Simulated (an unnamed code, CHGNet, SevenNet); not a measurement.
SrMoO4 (I4₁/a, No. 88): properties by level of theory

```json
[
 {"level (code)": "CHGNet-r²SCAN", "lattice constant a (Å)": "5.418", "c axis length (Å)": "11.930"},
 {"level (code)": "SevenNet-0", "lattice constant a (Å)": "5.482", "c axis length (Å)": "12.224"},
 {"level (code)": "r²SCAN (unnamed code)", "lattice constant a (Å)": "5.410", "c axis length (Å)": "11.991"},
 {"level (code)": "r²SCAN-D4 (unnamed code)", "lattice constant a (Å)": "5.395", "c axis length (Å)": "11.936"}
]
```

The unnamed code's density-functional and Hartree–Fock values are scalar-relativistic unless marked +SOC, with PAW data made under PBE.

The unnamed code is an electronic-structure program.
